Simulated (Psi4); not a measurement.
# HNO2 (nitrous acid): a chain of runs

Aim: a geometry optimisation (B3LYP-D4/cc-pVDZ), then the harmonic vibrations, then the energy (CCSD(T)/def2-TZVP) of HNO2 (nitrous acid). 

Program for the calculation: Psi4 1.11.

## 1. The structure to begin with

HNO2 has 4 atoms, charge 0, and is taken as a singlet. As SMILES, `O=NO`. The shape is that of a PBE0-D4/def2-TZVP optimisation. The run starts from this shape.

Bond lengths: O1–N2 1.162 Å, N2–O3 1.397 Å, O3–H4 0.967 Å. Angles: O1–N2–O3 111.2°, N2–O3–H4 102.9°.

## 2. A structure relaxation at B3LYP-D4/cc-pVDZ (density fitting) (run 1)

The input, calc.py:

```python
import psi4

psi4.set_memory('1600 MB')
psi4.set_num_threads(1)
psi4.core.set_output_file('hno2.out', False)

geom = psi4.geometry("""
O      0.78168521     0.08925176     2.71602777
N      0.60499582    -0.79255114     0.71312595
O     -0.68530918     0.82138836    -0.93097358
H     -0.70135295    -0.11808899    -2.49818014
units au
""")

psi4.set_options({
    'basis': 'cc-pVDZ',
    'geom_maxiter': 60,
})

result = psi4.optimize("b3lyp-d4", molecule=geom)
print(f'b3lyp-d4 energy: {result:.10f} Eh')
print(geom.to_string(dtype='xyz', units='Angstrom'))
```

The run is started by

```console
$ python calc.py
```

hno2.out:

```text
[...]
  Running in c1 symmetry.
[...]
  Nuclear repulsion =   70.553867082187708
[...]
  Multiplicity = 1
[...]
  Nalpha       = 12
  Nbeta        = 12
[...]
    Number of basis functions: 47
[...]
   @DF-RKS iter   1:  -205.60980235614170   -2.40977e-01   1.17791e-02 DIIS/ADIIS
[...]
   @DF-RKS iter   7:  -205.71894337980558   -4.46221e-12   8.84698e-09 DIIS
[...]
  @DF-RKS Final Energy:  -205.71894337980558
   => Energetics <=
    Nuclear Repulsion Energy =             69.5616388466529116
    One-Electron Energy =                -419.4017745469414535
    Two-Electron Energy =                 163.8219158255789694
    DFT Exchange-Correlation Energy =     -19.6988044741888402
    Empirical Dispersion Energy =          -0.0019190309071481
    VV10 Nonlocal Energy =                  0.0000000000000000
    Total Energy =                       -205.7189433798055802
[...]
 Multipole Moments:
 ------------------------------------------------------------------------------------
     Multipole            Electronic (a.u.)      Nuclear  (a.u.)        Total (a.u.)
 ------------------------------------------------------------------------------------
 L = 1.  Multiply by 2.5417464519 to convert [e a0] to [Debye]
 Dipole X            :          0.3777244           -0.4493798           -0.0716554
 Dipole Y            :         -0.2165882           -0.0944345           -0.3110227
 Dipole Z            :          0.8934741           -1.6310437           -0.7375696
 Magnitude           :                                                    0.8036657
[...]
  -Total Gradient:
     Atom            X                  Y                   Z
    ------   -----------------  -----------------  -----------------
       1       -0.000012936777     0.000030564654     0.000010829604
       2       -0.000004679450     0.000013269351     0.000001507942
       3        0.000000059022    -0.000008366028    -0.000017559684
       4        0.000005689314    -0.000012402557     0.000003416117
[...]
    Final optimized geometry and variables:
    Molecular point group: c1
    Full point group: C1
    Geometry (in Bohr), charge = 0, multiplicity = 1:
    O            0.591268014473     0.015646474106     1.971034130361
    N            0.419132997722    -0.884055853965    -0.047285240839
    O           -0.901311844946     0.770739105075    -1.722385550881
    H           -0.902960096216    -0.197128116063    -3.289235696926
[...]
```

Standard output:

```text
Some dependencies such as QCElemental have not yet finished migration to pydantic v2. If issues are encountered please downgrade pydantic or upgrade QCElemental as appropriate
	Energy has increased in a minimization.
	Energy ratio indicates iffy step.
	Intrafrag trust radius decreased to   0.25.
	Previous geometry is closer to target in internal coordinates, so using that one.

	Best geometry has RMS(Delta(q)) = 1.48e-12

	Unable to completely converge to displaced geometry.
	RMS(dx):  2.686e-07 	Max(dx):  4.303e-07 	RMS(dq):  3.947e-07
	Previous geometry is closer to target in internal coordinates, so using that one.

	Best geometry has RMS(Delta(q)) = 3.95e-07

Optimizer: Optimization complete!
b3lyp-d4 energy: -205.7189433798 Eh
4
0 1 HNO2
O                     0.312885558657     0.008279757524     1.043026343240
N                     0.221795630634    -0.467822210878    -0.025022271853
O                    -0.476953688052     0.407857569778    -0.911447181514
H                    -0.477825905062    -0.104315706603    -1.740588571336
```

It took 26 s on 1 thread of Intel Xeon Platinum 8259CL at 2.50GHz (Skylake/Cascade Lake), shared host; peak memory 0.36 GiB.

The path in brief:

```csv
step,energy from the first frame kept (eV),largest force (eV/Å)
0,0.0000,1.4218
1,-0.0188,0.3289
2,-0.0201,0.2234
3,-0.0206,0.1103
4,-0.0053,0.4196
5,-0.0209,0.0373
6,-0.0210,0.0128
7,-0.0210,0.0018
```

After the run. Bond lengths: O1–N2 1.173 Å, N2–O3 1.429 Å, O3–H4 0.975 Å. Angles: O1–N2–O3 110.7°, N2–O3–H4 101.9°.

## 3. The harmonic vibrations at B3LYP-D4/cc-pVDZ (density fitting) (run 2)

The input, hno2.in:

```
memory 1600 mb

molecule m {
  O      0.417667     0.045980     1.448573
  N      0.326577    -0.430122     0.380524
  O     -0.372173     0.445557    -0.505901
  H     -0.373045    -0.066616    -1.335042
}

set basis cc-pVDZ
set t 600.0
set rotational_symmetry_number 1

frequencies("b3lyp-d4")
```

The run is started by

```console
$ psi4 -i hno2.in -o hno2.out -n 1
```

hno2.out:

```text
[...]
  Running in c1 symmetry.
[...]
  Nuclear repulsion =   69.561630288698296
[...]
  Multiplicity = 1
[...]
  Nalpha       = 12
  Nbeta        = 12
[...]
    Number of basis functions: 47
[...]
   @DF-RKS iter   1:  -205.60661283782986   -3.07273e-01   1.19745e-02 ADIIS/DIIS
[...]
   @DF-RKS iter  11:  -205.71893853105249   -7.10543e-13   3.19632e-09 DIIS
[...]
    Orbital Energies [Eh]
    ---------------------
    Doubly Occupied:
       1A    -19.220194     2A    -19.202605     3A    -14.508721
       4A     -1.229875     5A     -1.053140     6A     -0.682265
       7A     -0.563259     8A     -0.503700     9A     -0.503682
      10A     -0.413199    11A     -0.345073    12A     -0.276647
[...]
  @DF-RKS Final Energy:  -205.71893853105249
   => Energetics <=
    Nuclear Repulsion Energy =             69.5502261419765659
    One-Electron Energy =                -419.3823624936703709
    Two-Electron Energy =                 163.8131284233563463
    DFT Exchange-Correlation Energy =     -19.6980116289544682
    Empirical Dispersion Energy =          -0.0019189737605465
    VV10 Nonlocal Energy =                  0.0000000000000000
    Total Energy =                       -205.7189385310524870
[...]
  -Total Gradient:
     Atom            X                  Y                   Z
    ------   -----------------  -----------------  -----------------
       1        0.000019237760    -0.000017634306    -0.000011724824
       2       -0.000049876449     0.000142467636     0.000118321719
       3        0.000064530585     0.000940053156     0.001781547025
       4       -0.000045728718    -0.001041719337    -0.001890044288
[...]
  ==> Harmonic Vibrational Analysis <==
[...]
  Freq [cm^-1]                 590.1247            627.4091            850.9091
[...]
  IR activ [km/mol]            93.0636             91.3738             132.9277
[...]
  Freq [cm^-1]                1295.6061           1795.4146           3714.0838
[...]
  IR activ [km/mol]            179.5614            147.8994            66.9487
[...]
  Total E_0, Enthalpy at 0 [K]                                                         -205.69872795 [Eh]
[...]
  Total H, Enthalpy at  600.00 [K]                                                     -205.68847874 [Eh]
[...]
  Total G, Gibbs energy at  600.00 [K]                                                 -205.75348624 [Eh]
[...]
```

The script printed:

```text
Warning: used thermodynamics relations inappropriate for low-frequency modes: ['590.1247']
```

Run time: 65 s. Hardware: 1 thread of Intel Xeon Platinum 8259CL at 2.50GHz (Skylake/Cascade Lake), shared host; peak memory 0.35 GiB.

## 4. A single-point energy at CCSD(T)/def2-TZVP (run 3)

The input, calc.inp:

```
memory 1600 MB

molecule system {
  0 1
  O
  N 1 1.172902
  O 2 1.428571 1 110.74419
  H 3 0.974575 2 101.89974 1 -179.99654
}

set {
  basis           def2-TZVP
  scf_type        pk
  num_frozen_docc 3
}

energy('ccsd(t)')
```

The run is started by

```console
$ psi4 calc.inp calc.out -n 1
```

calc.out:

```text
[...]
  Running in c1 symmetry.
[...]
  Nuclear repulsion =   69.561628174385334
[...]
  Multiplicity = 1
[...]
  Nalpha       = 12
  Nbeta        = 12
[...]
    Number of basis functions: 99
[...]
   @RHF iter   1:  -204.63136860556611   -7.54085e-01   5.00838e-03 ADIIS/DIIS
[...]
   @RHF iter  13:  -204.72836851797567   -1.33866e-11   5.17723e-09 DIIS
[...]
    Orbital Energies [Eh]
    ---------------------
    Doubly Occupied:
       1A    -20.661081     2A    -20.637016     3A    -15.794944
       4A     -1.603211     5A     -1.398652     6A     -0.945300
       7A     -0.782549     8A     -0.728727     9A     -0.681414
      10A     -0.623427    11A     -0.527093    12A     -0.459325
[...]
  @RHF Final Energy:  -204.72836851797567
   => Energetics <=
    Nuclear Repulsion Energy =             69.5616281743853335
    One-Electron Energy =                -418.8945162020033877
    Two-Electron Energy =                 144.6045195096424152
    Total Energy =                       -204.7283685179756674
[...]
 Multipole Moments:
 ------------------------------------------------------------------------------------
     Multipole            Electronic (a.u.)      Nuclear  (a.u.)        Total (a.u.)
 ------------------------------------------------------------------------------------
 L = 1.  Multiply by 2.5417464519 to convert [e a0] to [Debye]
 Dipole X            :          0.0000122           -0.0000528           -0.0000406
 Dipole Y            :          0.7367806           -0.6650899            0.0716906
 Dipole Z            :         -0.6414685            1.5584668            0.9169983
 Magnitude           :                                                    0.9197964
[...]
      * MP2 total energy                      = -205.405698415999723
[...]
      * CCSD total energy                     = -205.404616617722439
[...]
      * CCSD(T) total energy                  = -205.436825200304298
[...]
```

Run time: 50 s. Hardware: 1 thread of Intel Xeon Platinum 8259CL at 2.50GHz (Skylake/Cascade Lake), shared host; peak memory 1.1 GiB.

## 5. Results

| quantity | value |
| --- | --- |
| run 1, B3LYP-D4/cc-pVDZ: total energy at the end | -205.71894 Eh |
| run 1, B3LYP-D4/cc-pVDZ: dipole moment | 2.04 D |
| run 1, B3LYP-D4/cc-pVDZ: HOMO energy | -7.53 eV |
| run 1, B3LYP-D4/cc-pVDZ: LUMO energy | -2.18 eV |
| run 1, B3LYP-D4/cc-pVDZ: HOMO–LUMO gap | 5.35 eV |
| run 1, B3LYP-D4/cc-pVDZ: dispersion energy | -5.04 kJ/mol |
| run 2, B3LYP-D4/cc-pVDZ: lowest harmonic wavenumber | 590 cm⁻¹ |
| run 2, B3LYP-D4/cc-pVDZ: highest harmonic wavenumber | 3714 cm⁻¹ |
| run 2, B3LYP-D4/cc-pVDZ: zero-point energy | 53.1 kJ/mol |
| run 2, B3LYP-D4/cc-pVDZ: ideal-gas entropy at 600 K (symmetry number 1 as used) | 68.0 cal/(mol K) |
| run 3, CCSD(T)/def2-TZVP: total energy | -205.43683 Eh |
| run 3, CCSD(T)/def2-TZVP: HOMO energy (Hartree–Fock orbitals) | -12.50 eV |
| run 3, CCSD(T)/def2-TZVP: LUMO energy (Hartree–Fock orbitals) | 2.49 eV |
| run 3, CCSD(T)/def2-TZVP: HOMO–LUMO gap (Hartree–Fock orbitals) | 14.99 eV |
| run 3, CCSD(T)/def2-TZVP: correlation energy (3 core orbitals frozen) | -708.5 mEh |
| run 3, CCSD(T)/def2-TZVP: (T) correction | -32.21 mEh |
| run 3, CCSD(T)/def2-TZVP: T1 diagnostic | 0.021 |

**Reading.** The optimisation (run 1, B3LYP-D4/cc-pVDZ) took 8 steps and changed the energy by -0.021 eV. All 6 modes (run 2, B3LYP-D4/cc-pVDZ) are real, so the shape is a minimum at this level. The T1 diagnostic (run 3, CCSD(T)/def2-TZVP) of 0.021 is above the customary mark for such species, so a single reference may not serve. The triples (run 3, CCSD(T)/def2-TZVP) make up 4.5 % of the correlation energy.
